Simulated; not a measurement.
Gas-phase electronic energies from the program, PBE0-D4/def2-TZVP geometries. CBS: MP2 limit from def2 TZ/QZ plus the TZ coupled-cluster correction, frozen cores. This one scheme is used for every species. DFT in def2-TZVPP. B3LYP here is the variant with VWN-RPA as its local correlation; programs differ in this. Each species was taken in one conformer, which may not be the lowest.

Consider the substitution at a C–S bond: `FCS` + `O=CO` → `O=COCF` + H₂S.

**Question.** Is it downhill or uphill in electronic energy at CCSD(T)/CBS, and by how much? (Best estimate.)

**Answer.** The program gave: Uphill: ΔE = +2.6 kcal/mol.

**Question.** What do these levels give: PBE-D4, PBE0-D4, B3LYP-D4, ωB97X-V, ωB97M-V, PBE, r2SCAN, HF/def2-TZVPP, SCS-MP2/def2-TZVPP, MP2/def2-QZVPP, HF/CBS(def2), MP2/CBS(def2)? (Best estimate.)

**Answer.** The calculation gave: PBE-D4 4.4, PBE0-D4 3.5, B3LYP-D4 2.7, ωB97X-V 2.0, ωB97M-V 2.6, PBE 4.6, r2SCAN 3.0, HF/def2-TZVPP -0.1, SCS-MP2/def2-TZVPP 1.8, MP2/def2-QZVPP 3.3, HF/CBS(def2) -0.1, MP2/CBS(def2) 3.8 kcal/mol.

Largest T1 diagnostic among the species: 0.016.

From PBE to PBE0 (25 % exact exchange), in def2-TZVPP and without D4, ΔE moves by −0.9 kcal/mol. In def2-TZVPP, CCSD(T) changes the Hartree–Fock value by +1.4 kcal/mol (the triples alone add +0.2 kcal/mol) and MP2 changes it by +2.6 kcal/mol.

Wall times of runs on species here (3 to 8 atoms): PBE-D4/def2-TZVPP single point (4 runs), 0.2 to 1.8 s each; PBE0-D4/def2-TZVP vibrational analysis (3 runs), 2.9 to 51 s each. They ran on 2 threads of various AMD EPYC and Arm Neoverse processors (where recorded). Some hosts were shared, and the program was a development build.
